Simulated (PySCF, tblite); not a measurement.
# NH₂−: changes of charge

Wanted: changes of charge for NH₂− (`[NH2-]`).

Computed with tblite 0.8.0 and PySCF 2.14.0 and routines of our own; the level stands in each step. Atoms count from 0.

## Step 1: The starting structure

3 atoms, charge -1, multiplicity 1; geometry from: start built from the parent or by distance geometry.

## Step 2: Relaxing the molecule with GFN2-xTB

Job settings and geometry (Å):

```
{"job": {"kind": "relax", "xc": "GFN2-xTB", "basis": "xTB"}, "charge": -1, "multiplicity": 1}
N      0.010300     0.401200    -0.005300
H     -0.849700    -0.197200    -0.023000
H      0.862400    -0.209100     0.003200
```

The run is started by

```
$ OMP_NUM_THREADS=1 python redox_run.py task.json out
```

One launch serves the whole session: the jobs run in the order shown.

Log:

```text
step      E/eV     max force
  0    -108.86680    1.213
  1    -108.89883    0.649
  2    -108.92721    0.367
  3    -108.93102    0.176
  4    -108.93196    0.005
```

Relaxation path:

```tsv
step	energy from step 0 (eV)	largest force (eV/Å)
0	0.0000	1.2131
1	-0.0320	0.6486
2	-0.0604	0.3670
3	-0.0642	0.1760
4	-0.0652	0.0054
```

Distances of close pairs at the start and the end, largest changes first:

```tsv
bond	before (Å)	after (Å)	change (Å)
N0–H1	1.048	1.052	+0.004
N0–H2	1.048	1.052	+0.004
```

The final coordinates are the input of the step that follows.

## Step 3: Infrared spectrum with GFN2-xTB

Job settings and geometry (Å):

```
{"job": {"kind": "ir", "xc": "GFN2-xTB", "basis": "xTB"}, "charge": -1, "multiplicity": 1}
N      0.010681     0.445073    -0.004944
H     -0.804817    -0.219491    -0.022494
H      0.817098    -0.230658     0.002331
```

Log:

```text
mode    cm-1     km/mol
  1    1772.0      0.49
  2    2888.9    767.08
  3    2984.3    190.70
ZPE 45.728  H(298)-E 55.648  G(298)-E -0.864 kJ/mol  S 189.54 J/(mol K)
```

The strongest bands and the atoms that carry them (share of the mass-weighted mode):

```tsv
cm⁻¹	km/mol	atoms
1772	0.5	H2 46 %, H1 46 %
2889	767.1	H1 46 %, H2 46 %
2984	190.7	H2 48 %, H1 48 %
```

## Step 4: Relaxing the molecule at PBE0-D3(BJ)/ma-def2-SVP

Job settings and geometry (Å):

```
{"job": {"xc": "PBE0", "basis": "ma-def2-SVP", "d3": "d3bj", "grid": 1, "kind": "geom"}, "charge": -1, "multiplicity": 1}
N      0.010681     0.445073    -0.004944
H     -0.804817    -0.219491    -0.022494
H      0.817098    -0.230658     0.002331
```

Log:

```text
step   0  E = -55.78878774  max force = 0.018280
step   1  E = -55.78933146  max force = 0.002243
step   2  E = -55.78934286  max force = 0.000349
step   3  E = -55.78934323  max force = 0.000040
optimisation converged
```

Run time: 0.83 s. Hardware: 1 thread of Arm Neoverse V1, shared host.

Step by step:

```tsv
step	energy from step 0 (eV)	largest force component (eV/Å)
0	0.0000	0.9400
1	-0.0148	0.1153
2	-0.0151	0.0179
3	-0.0151	0.0021
```

Close pairs (by a distance rule), those that changed most:

```tsv
bond	before (Å)	after (Å)	change (Å)
N0–H1	1.052	1.032	-0.020
N0–H2	1.052	1.032	-0.020
```

The next job starts from the end point, and lists it.

```tsv
at the end point	value
point group (found at 0.08 Å tolerance)	C2v
rotational constants (GHz, main isotopes)	681.7, 389.1, 247.7
```

## Step 5: Harmonic vibrations (NH2−): PBE0-D3(BJ)/ma-def2-SVP

Job settings and geometry (Å):

```
{"job": {"xc": "PBE0", "basis": "ma-def2-SVP", "d3": "d3bj", "grid": 2, "kind": "hessian"}, "charge": -1, "multiplicity": 1}
N      0.064351     0.426992    -0.004262
H     -0.816386    -0.110640    -0.021904
H      0.774983    -0.321412     0.000990
```

Log:

```text
coarse grid: 2304 points
cycle   1  E = -55.6519810841  dE = -5.406e-02  |g| = 6.767e-01  |ddm| = 1.379e+00
cycle   2  E = -55.1544992084  dE =  4.975e-01  |g| = 1.463e+00  |ddm| = 2.059e+00
cycle   3  E = -55.7859084997  dE = -6.314e-01  |g| = 3.649e-02  |ddm| = 1.480e+00
cycle   4  E = -55.7864407075  dE = -5.322e-04  |g| = 1.050e-02  |ddm| = 6.474e-02
cycle   5  E = -55.7864639596  dE = -2.325e-05  |g| = 3.248e-03  |ddm| = 9.475e-03
cycle   6  E = -55.7864665680  dE = -2.608e-06  |g| = 5.587e-04  |ddm| = 3.275e-03
final grid: 21736 points
cycle   7  E = -55.7893412716  dE = -1.783e-06  |g| = 4.538e-03  |ddm| = 7.845e-03
cycle   8  E = -55.7893273471  dE =  1.392e-05  |g| = 8.851e-03  |ddm| = 1.040e-02
cycle   9  E = -55.7893463513  dE = -1.900e-05  |g| = 5.610e-05  |ddm| = 6.847e-03
cycle  10  E = -55.7893463528  dE = -1.436e-09  |g| = 2.271e-05  |ddm| = 1.059e-04
cycle  11  E = -55.7893463529  dE = -1.752e-10  |g| = 4.202e-06  |ddm| = 3.531e-05
cycle  12  E = -55.7893463529  dE = -5.670e-12  |g| = 3.536e-07  |ddm| = 5.666e-06
converged SCF energy = -55.7893463529

mode    cm-1
  1    1454.6
  2    3363.1
  3    3454.1
ZPE 49.476  H(298)-E 59.408  G(298)-E 3.035 kJ/mol  S 189.07 J/(mol K)
```

Run time: 1.4 s. Hardware: 1 thread of Arm Neoverse V1, shared host.

Zero-point energy 49.48 kJ/mol (xTB gave 45.73).

## Step 6: Single point (NH2−): B3LYP-D3(BJ)/ma-def2-TZVP

Geometry: PBE0-D3(BJ)/ma-def2-SVP.

Job settings and geometry (Å):

```
{"job": {"kind": "sp", "xc": "B3LYP", "basis": "ma-def2-TZVP", "d3": "d3bj", "grid": 2}, "charge": -1, "multiplicity": 1}
N      0.064351     0.426992    -0.004262
H     -0.816386    -0.110640    -0.021904
H      0.774983    -0.321412     0.000990
```

Log:

```text
coarse grid: 2304 points
cycle   1  E = -55.7775107136  dE = -2.550e-02  |g| = 7.438e-01  |ddm| = 1.010e+00
cycle   2  E = -54.2907231692  dE =  1.487e+00  |g| = 2.084e+00  |ddm| = 3.784e+00
cycle   3  E = -55.9294822114  dE = -1.639e+00  |g| = 1.090e-01  |ddm| = 3.599e+00
cycle   4  E = -55.9348891417  dE = -5.407e-03  |g| = 2.583e-02  |ddm| = 2.016e-01
cycle   5  E = -55.9350421772  dE = -1.530e-04  |g| = 9.527e-03  |ddm| = 1.732e-02
cycle   6  E = -55.9350622630  dE = -2.009e-05  |g| = 3.648e-03  |ddm| = 5.984e-03
cycle   7  E = -55.9350652021  dE = -2.939e-06  |g| = 1.173e-03  |ddm| = 1.956e-03
final grid: 21736 points
cycle   8  E = -55.9321592724  dE = -1.165e-05  |g| = 7.563e-04  |ddm| = 7.880e-03
cycle   9  E = -55.9321594218  dE = -1.494e-07  |g| = 2.040e-04  |ddm| = 1.035e-03
cycle  10  E = -55.9321594205  dE =  1.237e-09  |g| = 2.187e-04  |ddm| = 2.381e-04
cycle  11  E = -55.9321594301  dE = -9.569e-09  |g| = 1.062e-04  |ddm| = 2.450e-04
cycle  12  E = -55.9321594328  dE = -2.741e-09  |g| = 1.281e-05  |ddm| = 7.260e-05
converged SCF energy = -55.9321594328
```

It took 0.31 s on 1 thread of Arm Neoverse V1, shared host.

## Step 7: Single point (NH2 radical): B3LYP-D3(BJ)/ma-def2-TZVP

Geometry: PBE0-D3(BJ)/ma-def2-SVP, that of another charge or spin state.

Job settings and geometry (Å):

```
{"job": {"kind": "sp", "xc": "B3LYP", "basis": "ma-def2-TZVP", "d3": "d3bj", "grid": 2}, "charge": 0, "multiplicity": 2}
N      0.064351     0.426992    -0.004262
H     -0.816386    -0.110640    -0.021904
H      0.774983    -0.321412     0.000990
```

Log:

```text
final grid: 21736 points
cycle   1  E = -55.7976404674  dE =  2.063e-02  |g| = 5.143e-01  |ddm| = 5.645e-01
cycle   2  E = -55.6970583441  dE =  1.006e-01  |g| = 6.584e-01  |ddm| = 7.179e-01
cycle   3  E = -55.9053744050  dE = -2.083e-01  |g| = 3.372e-02  |ddm| = 4.822e-01
cycle   4  E = -55.9059695664  dE = -5.952e-04  |g| = 2.670e-03  |ddm| = 2.814e-02
cycle   5  E = -55.9059742009  dE = -4.634e-06  |g| = 7.171e-04  |ddm| = 2.135e-03
cycle   6  E = -55.9059747339  dE = -5.330e-07  |g| = 2.208e-04  |ddm| = 8.510e-04
cycle   7  E = -55.9059747996  dE = -6.570e-08  |g| = 4.039e-05  |ddm| = 3.803e-04
cycle   8  E = -55.9059748021  dE = -2.558e-09  |g| = 4.531e-06  |ddm| = 9.205e-05
converged SCF energy = -55.9059748021
```

Wall time 0.49 s (1 thread of Arm Neoverse V1, shared host).

## Step 8: Geometry optimisation with GFN2-xTB

This step treats NH₂ radical, labelled `[NH2]` (the label fixes atoms and charge, not where charge and spin sit).

Job settings and geometry (Å):

```
{"job": {"kind": "relax", "xc": "GFN2-xTB", "basis": "xTB"}, "charge": 0, "multiplicity": 2}
N      0.080600     0.420900    -0.009500
H     -0.827100    -0.102000    -0.044900
H      0.792400    -0.329000     0.004200
```

Log:

```text
step      E/eV     max force
  0    -103.60803    1.430
  1    -103.63835    0.367
  2    -103.64143    0.236
  3    -103.64415    0.214
  4    -103.64599    0.080
  5    -103.64613    0.024
  6    -103.64614    0.002
```

The steps of the relaxation:

```tsv
step	energy from step 0 (eV)	largest force (eV/Å)
0	0.0000	1.4302
1	-0.0303	0.3670
2	-0.0334	0.2357
3	-0.0361	0.2141
4	-0.0380	0.0802
5	-0.0381	0.0235
6	-0.0381	0.0020
```

Close pairs (by a distance rule), those that changed most:

```tsv
bond	before (Å)	after (Å)	change (Å)
N0–H1	1.048	1.014	-0.034
N0–H2	1.034	1.014	-0.020
```

The final coordinates are the input of the step that follows.

## Step 9: Harmonic vibrations with GFN2-xTB

Job settings and geometry (Å):

```
{"job": {"kind": "ir", "xc": "GFN2-xTB", "basis": "xTB"}, "charge": 0, "multiplicity": 2}
N      0.069935     0.381152    -0.010366
H     -0.833375    -0.078554    -0.044836
H      0.809350    -0.312733     0.004919
```

Log:

```text
mode    cm-1     km/mol
  1    1297.4    121.01
  2    3361.0      2.14
  3    3445.4      4.81
ZPE 48.472  H(298)-E 58.417  G(298)-E 0.525 kJ/mol  S 194.17 J/(mol K)
```

The strongest bands and the atoms that carry them (share of the mass-weighted mode):

```tsv
cm⁻¹	km/mol	atoms
1297	121.0	H2 45 %, H1 45 %
3361	2.1	H1 48 %, H2 48 %
3445	4.8	H2 46 %, H1 46 %
```

## Step 10: Relaxing the molecule at PBE0-D3(BJ)/ma-def2-SVP

This step treats NH₂ radical, labelled `[NH2]` (the label fixes atoms and charge, not where charge and spin sit).

Job settings and geometry (Å):

```
{"job": {"xc": "PBE0", "basis": "ma-def2-SVP", "d3": "d3bj", "grid": 1, "kind": "geom"}, "charge": 0, "multiplicity": 2}
N      0.069935     0.381152    -0.010366
H     -0.833375    -0.078554    -0.044836
H      0.809350    -0.312733     0.004919
```

Log:

```text
step   0  E = -55.77070285  max force = 0.025984
step   1  E = -55.77193294  max force = 0.006389
step   2  E = -55.77200654  max force = 0.000253
step   3  E = -55.77200687  max force = 0.000009
optimisation converged
```

It took 0.81 s on 1 thread of Arm Neoverse V1, shared host.

Along the way:

```tsv
step	energy from step 0 (eV)	largest force component (eV/Å)
0	0.0000	1.3362
1	-0.0335	0.3285
2	-0.0355	0.0130
3	-0.0355	0.0005
```

Close pairs (by a distance rule), those that changed most:

```tsv
bond	before (Å)	after (Å)	change (Å)
N0–H2	1.014	1.032	+0.018
N0–H1	1.014	1.032	+0.018
```

The end geometry stands in the next job.

```tsv
at the end point	value
point group (found at 0.08 Å tolerance)	C2v
rotational constants (GHz, main isotopes)	695.9, 384.5, 247.6
dipole moment (D)	2.15
⟨S²⟩	0.753
```

## Step 11: Harmonic vibrations (NH₂ radical, [NH2]): PBE0-D3(BJ)/ma-def2-SVP

Job settings and geometry (Å):

```
{"job": {"xc": "PBE0", "basis": "ma-def2-SVP", "d3": "d3bj", "grid": 2, "kind": "hessian"}, "charge": 0, "multiplicity": 2}
N      0.073955     0.417832    -0.015047
H     -0.814434    -0.105581    -0.048249
H      0.784262    -0.330216     0.000107
```

Log:

```text
coarse grid: 2304 points
cycle   1  E = -55.7613681452  dE = -1.634e-01  |g| = 1.199e-01  |ddm| = 9.950e-01
cycle   2  E = -55.7666867043  dE = -5.319e-03  |g| = 7.519e-02  |ddm| = 1.856e-01
cycle   3  E = -55.7690283711  dE = -2.342e-03  |g| = 2.852e-02  |ddm| = 8.032e-02
cycle   4  E = -55.7694293603  dE = -4.010e-04  |g| = 4.423e-03  |ddm| = 2.454e-02
cycle   5  E = -55.7694472815  dE = -1.792e-05  |g| = 9.173e-04  |ddm| = 5.806e-03
cycle   6  E = -55.7694487067  dE = -1.425e-06  |g| = 1.610e-04  |ddm| = 2.289e-03
final grid: 21736 points
cycle   7  E = -55.7720039014  dE = -4.037e-06  |g| = 2.599e-03  |ddm| = 4.608e-03
cycle   8  E = -55.7720028515  dE =  1.050e-06  |g| = 3.025e-03  |ddm| = 4.393e-03
cycle   9  E = -55.7720071855  dE = -4.334e-06  |g| = 5.592e-05  |ddm| = 2.367e-03
cycle  10  E = -55.7720071893  dE = -3.843e-09  |g| = 2.303e-05  |ddm| = 9.747e-05
cycle  11  E = -55.7720071902  dE = -8.851e-10  |g| = 5.575e-06  |ddm| = 5.864e-05
cycle  12  E = -55.7720071903  dE = -5.193e-11  |g| = 6.141e-07  |ddm| = 1.623e-05
converged SCF energy = -55.7720071903

mode    cm-1
  1    1487.4
  2    3417.0
  3    3516.0
ZPE 50.365  H(298)-E 60.294  G(298)-E 2.216 kJ/mol  S 194.80 J/(mol K)
```

It took 2.5 s on 1 thread of Arm Neoverse V1, shared host.

Zero-point energy 50.37 kJ/mol (xTB gave 48.47).

## Step 12: Single point (NH2−): B3LYP-D3(BJ)/ma-def2-TZVP

Geometry: PBE0-D3(BJ)/ma-def2-SVP, that of another charge or spin state.

Job settings and geometry (Å):

```
{"job": {"kind": "sp", "xc": "B3LYP", "basis": "ma-def2-TZVP", "d3": "d3bj", "grid": 2}, "charge": -1, "multiplicity": 1}
N      0.073955     0.417832    -0.015047
H     -0.814434    -0.105581    -0.048249
H      0.784262    -0.330216     0.000107
```

Log:

```text
coarse grid: 2304 points
cycle   1  E = -55.7772449284  dE = -2.520e-02  |g| = 7.445e-01  |ddm| = 1.010e+00
cycle   2  E = -54.2782981929  dE =  1.499e+00  |g| = 2.088e+00  |ddm| = 3.843e+00
cycle   3  E = -55.9293510901  dE = -1.651e+00  |g| = 1.105e-01  |ddm| = 3.661e+00
cycle   4  E = -55.9348943045  dE = -5.543e-03  |g| = 2.546e-02  |ddm| = 2.028e-01
cycle   5  E = -55.9350433671  dE = -1.491e-04  |g| = 9.367e-03  |ddm| = 1.696e-02
cycle   6  E = -55.9350627173  dE = -1.935e-05  |g| = 3.626e-03  |ddm| = 5.878e-03
cycle   7  E = -55.9350656134  dE = -2.896e-06  |g| = 1.182e-03  |ddm| = 1.940e-03
final grid: 21736 points
cycle   8  E = -55.9321687280  dE = -1.152e-05  |g| = 7.622e-04  |ddm| = 7.947e-03
cycle   9  E = -55.9321688702  dE = -1.422e-07  |g| = 2.641e-04  |ddm| = 1.042e-03
cycle  10  E = -55.9321688581  dE =  1.206e-08  |g| = 3.373e-04  |ddm| = 3.372e-04
cycle  11  E = -55.9321688846  dE = -2.647e-08  |g| = 8.947e-05  |ddm| = 3.186e-04
cycle  12  E = -55.9321688866  dE = -1.998e-09  |g| = 1.325e-05  |ddm| = 6.768e-05
converged SCF energy = -55.9321688866
```

It took 0.27 s on 1 thread of Arm Neoverse V1, shared host.

## Step 13: Single point (NH2 radical, [NH2]): B3LYP-D3(BJ)/ma-def2-TZVP

Geometry: PBE0-D3(BJ)/ma-def2-SVP.

Job settings and geometry (Å):

```
{"job": {"kind": "sp", "xc": "B3LYP", "basis": "ma-def2-TZVP", "d3": "d3bj", "grid": 2}, "charge": 0, "multiplicity": 2}
N      0.073955     0.417832    -0.015047
H     -0.814434    -0.105581    -0.048249
H      0.784262    -0.330216     0.000107
```

Log:

```text
final grid: 21736 points
cycle   1  E = -55.7976911145  dE =  2.054e-02  |g| = 5.143e-01  |ddm| = 5.628e-01
cycle   2  E = -55.6972074469  dE =  1.005e-01  |g| = 6.583e-01  |ddm| = 7.128e-01
cycle   3  E = -55.9054121786  dE = -2.082e-01  |g| = 3.372e-02  |ddm| = 4.778e-01
cycle   4  E = -55.9060068469  dE = -5.947e-04  |g| = 2.642e-03  |ddm| = 2.793e-02
cycle   5  E = -55.9060114036  dE = -4.557e-06  |g| = 7.105e-04  |ddm| = 2.110e-03
cycle   6  E = -55.9060119282  dE = -5.246e-07  |g| = 2.195e-04  |ddm| = 8.452e-04
cycle   7  E = -55.9060119929  dE = -6.472e-08  |g| = 4.009e-05  |ddm| = 3.775e-04
cycle   8  E = -55.9060119955  dE = -2.513e-09  |g| = 4.491e-06  |ddm| = 9.124e-05
converged SCF energy = -55.9060119955
```

Run time: 0.49 s. Hardware: 1 thread of Arm Neoverse V1, shared host.

## Step 14: Changes of charge: B3LYP-D3(BJ)/ma-def2-TZVP

This step combines the energies above: geometries from PBE0-D3(BJ)/ma-def2-SVP, zero-point and thermal terms from PBE0-D3(BJ)/ma-def2-SVP.

Job settings and geometry (Å):

```
{"job": {"kind": "rx", "dirs": [1], "geom": {"xc": "PBE0", "basis": "ma-def2-SVP", "d3": "d3bj", "grid": 1}, "hess": 1, "level": {"xc": "B3LYP", "basis": "ma-def2-TZVP", "d3": "d3bj"}}, "charge": -1, "multiplicity": 1}
N      0.064351     0.426992    -0.004262
H     -0.816386    -0.110640    -0.021904
H      0.774983    -0.321412     0.000990
```

Output (the driver's rows laid out field by field):

```text
ionisation and electron attachment, B3LYP-D3(BJ)/ma-def2-TZVP // PBE0-D3(BJ)/ma-def2-SVP

row 1
  change                  oxidation
  charge                  0
  multiplicity            2
  vertical_ev             0.7125
  vertical_s2             0.753
  formula                 H2N
  smiles                  [NH2]
  kept                    yes
  pieces                  1
  point_group             C2v
  adiabatic_electronic_ev 0.7115
  adiabatic_ev            0.7207
  free_energy_ev          0.703
  s2                      0.753
  spin_on                 0 N 1.052
  charge_moved            0 N 0.813; 2 H 0.093; 1 H 0.093
  vertical_back_ev        0.7118
  relaxation_parent_ev    -0.0003
  relaxation_ion_ev       0.001
  reorganisation_ev       0.0007
```

Run time: 7.6 s. Hardware: 1 thread of Arm Neoverse V1, shared host.

Energy taken up on oxidation, or given off on reduction (eV; adiabatic with zero-point energy):

```tsv
change	product	vertical	adiabatic	free energy	reorganisation	⟨S²⟩
oxidation (multiplicity 2)	[NH2]	0.71	0.72	0.70	0.00	0.75
```

On oxidation to multiplicity 2 charge changes most on N0 (+0.81 e), H2 (+0.09 e), H1 (+0.09 e); the spin sits on N0 (1.05).

## Step 15: Single point (NH2−): wavefunction

Geometry: PBE0-D3(BJ)/ma-def2-SVP.

Job settings and geometry (Å):

```
{"job": {"kind": "sp", "xc": "CCSD(T)", "basis": "aug-cc-pVTZ", "grid": 2}, "charge": -1, "multiplicity": 1}
N      0.064351     0.426992    -0.004262
H     -0.816386    -0.110640    -0.021904
H      0.774983    -0.321412     0.000990
```

Method: wavefunction single point, frozen core, gas phase.

Log:

```text
final grid: 21736 points
cycle   1  E = -55.4745523953  dE = -2.322e-01  |g| = 4.950e-01  |ddm| = 2.570e+00
cycle   2  E = -55.5043856016  dE = -2.983e-02  |g| = 4.454e-01  |ddm| = 1.036e+00
cycle   3  E = -55.5477987513  dE = -4.341e-02  |g| = 2.268e-02  |ddm| = 4.879e-01
cycle   4  E = -55.5480869329  dE = -2.882e-04  |g| = 1.072e-02  |ddm| = 5.294e-02
cycle   5  E = -55.5481702058  dE = -8.327e-05  |g| = 3.430e-03  |ddm| = 2.950e-02
cycle   6  E = -55.5481894267  dE = -1.922e-05  |g| = 1.222e-03  |ddm| = 1.608e-02
cycle   7  E = -55.5481922555  dE = -2.829e-06  |g| = 2.842e-04  |ddm| = 7.569e-03
cycle   8  E = -55.5481923602  dE = -1.048e-07  |g| = 5.085e-05  |ddm| = 1.419e-03
cycle   9  E = -55.5481923635  dE = -3.245e-09  |g| = 1.129e-05  |ddm| = 2.380e-04
converged SCF energy = -55.5481923635
E(HF, exact integrals) = -55.5482082232
E(MP2) = -55.8094294785
E(CCSD) = -55.8120584737
E(CCSD(T)) = -55.8243048202
T1 diagnostic = 0.0172
```

Wall time 9.1 s (1 thread of Arm Neoverse V1, shared host); peak memory 0.64 GiB.

## Step 16: Single point (NH2 radical): wavefunction

Geometry: PBE0-D3(BJ)/ma-def2-SVP, that of another charge or spin state.

Job settings and geometry (Å):

```
{"job": {"kind": "sp", "xc": "CCSD(T)", "basis": "aug-cc-pVTZ", "grid": 2}, "charge": 0, "multiplicity": 2}
N      0.064351     0.426992    -0.004262
H     -0.816386    -0.110640    -0.021904
H      0.774983    -0.321412     0.000990
```

Level: wavefunction single point, frozen core, gas phase.

Log:

```text
final grid: 21736 points
cycle   1  E = -55.5682627972  dE = -6.930e-02  |g| = 2.206e-01  |ddm| = 7.328e-01
cycle   2  E = -55.5831985126  dE = -1.494e-02  |g| = 9.399e-02  |ddm| = 4.480e-01
cycle   3  E = -55.5870967040  dE = -3.898e-03  |g| = 1.589e-02  |ddm| = 1.336e-01
cycle   4  E = -55.5874632449  dE = -3.665e-04  |g| = 5.272e-03  |ddm| = 4.760e-02
cycle   5  E = -55.5875120122  dE = -4.877e-05  |g| = 2.008e-03  |ddm| = 2.049e-02
cycle   6  E = -55.5875207405  dE = -8.728e-06  |g| = 8.139e-04  |ddm| = 8.712e-03
cycle   7  E = -55.5875224289  dE = -1.688e-06  |g| = 2.039e-04  |ddm| = 4.301e-03
cycle   8  E = -55.5875225151  dE = -8.629e-08  |g| = 5.588e-05  |ddm| = 9.935e-04
cycle   9  E = -55.5875225204  dE = -5.222e-09  |g| = 1.366e-05  |ddm| = 2.132e-04
converged SCF energy = -55.5875225204
E(HF, exact integrals) = -55.5875239123
E(MP2) = -55.7764848919
E(CCSD) = -55.7935469496
E(CCSD(T)) = -55.7998136049
T1 diagnostic = 0.0147
```

Wall time 44 s (1 thread of Arm Neoverse V1, shared host); peak memory 3.4 GiB.

## Step 17: Single point (NH2−): wavefunction

Geometry: PBE0-D3(BJ)/ma-def2-SVP, that of another charge or spin state.

Job settings and geometry (Å):

```
{"job": {"kind": "sp", "xc": "CCSD(T)", "basis": "aug-cc-pVTZ", "grid": 2}, "charge": -1, "multiplicity": 1}
N      0.073955     0.417832    -0.015047
H     -0.814434    -0.105581    -0.048249
H      0.784262    -0.330216     0.000107
```

Method: wavefunction single point, frozen core, gas phase.

Log:

```text
final grid: 21736 points
cycle   1  E = -55.4744650195  dE = -2.322e-01  |g| = 4.953e-01  |ddm| = 2.572e+00
cycle   2  E = -55.5042995589  dE = -2.983e-02  |g| = 4.458e-01  |ddm| = 1.038e+00
cycle   3  E = -55.5478080114  dE = -4.351e-02  |g| = 2.267e-02  |ddm| = 4.888e-01
cycle   4  E = -55.5480957894  dE = -2.878e-04  |g| = 1.073e-02  |ddm| = 5.290e-02
cycle   5  E = -55.5481788440  dE = -8.305e-05  |g| = 3.422e-03  |ddm| = 2.949e-02
cycle   6  E = -55.5481979509  dE = -1.911e-05  |g| = 1.223e-03  |ddm| = 1.604e-02
cycle   7  E = -55.5482007996  dE = -2.849e-06  |g| = 2.873e-04  |ddm| = 7.599e-03
cycle   8  E = -55.5482009083  dE = -1.087e-07  |g| = 5.233e-05  |ddm| = 1.453e-03
cycle   9  E = -55.5482009116  dE = -3.384e-09  |g| = 1.139e-05  |ddm| = 2.447e-04
converged SCF energy = -55.5482009116
E(HF, exact integrals) = -55.5482182395
E(MP2) = -55.8094108792
E(CCSD) = -55.8120282910
E(CCSD(T)) = -55.8242723392
T1 diagnostic = 0.0172
```

Run time: 9 s. Hardware: 1 thread of Arm Neoverse V1, shared host; peak memory 0.64 GiB.

## Step 18: Single point (NH2 radical, [NH2]): wavefunction

Geometry: PBE0-D3(BJ)/ma-def2-SVP.

Job settings and geometry (Å):

```
{"job": {"kind": "sp", "xc": "CCSD(T)", "basis": "aug-cc-pVTZ", "grid": 2}, "charge": 0, "multiplicity": 2}
N      0.073955     0.417832    -0.015047
H     -0.814434    -0.105581    -0.048249
H      0.784262    -0.330216     0.000107
```

Level: wavefunction single point, frozen core, gas phase.

Log:

```text
final grid: 21736 points
cycle   1  E = -55.5683572120  dE = -6.935e-02  |g| = 2.207e-01  |ddm| = 7.323e-01
cycle   2  E = -55.5832996331  dE = -1.494e-02  |g| = 9.392e-02  |ddm| = 4.479e-01
cycle   3  E = -55.5871916442  dE = -3.892e-03  |g| = 1.589e-02  |ddm| = 1.335e-01
cycle   4  E = -55.5875580914  dE = -3.664e-04  |g| = 5.265e-03  |ddm| = 4.761e-02
cycle   5  E = -55.5876067066  dE = -4.862e-05  |g| = 1.999e-03  |ddm| = 2.047e-02
cycle   6  E = -55.5876153532  dE = -8.647e-06  |g| = 8.077e-04  |ddm| = 8.669e-03
cycle   7  E = -55.5876170136  dE = -1.660e-06  |g| = 2.027e-04  |ddm| = 4.255e-03
cycle   8  E = -55.5876170988  dE = -8.528e-08  |g| = 5.597e-05  |ddm| = 9.827e-04
cycle   9  E = -55.5876171041  dE = -5.282e-09  |g| = 1.363e-05  |ddm| = 2.144e-04
converged SCF energy = -55.5876171041
E(HF, exact integrals) = -55.5876183803
E(MP2) = -55.7765048107
E(CCSD) = -55.7935646978
E(CCSD(T)) = -55.7998226666
T1 diagnostic = 0.0147
```

Run time: 44 s. Hardware: 1 thread of Arm Neoverse V1, shared host; peak memory 3.4 GiB.

(Part 1 of 2 ends here.)
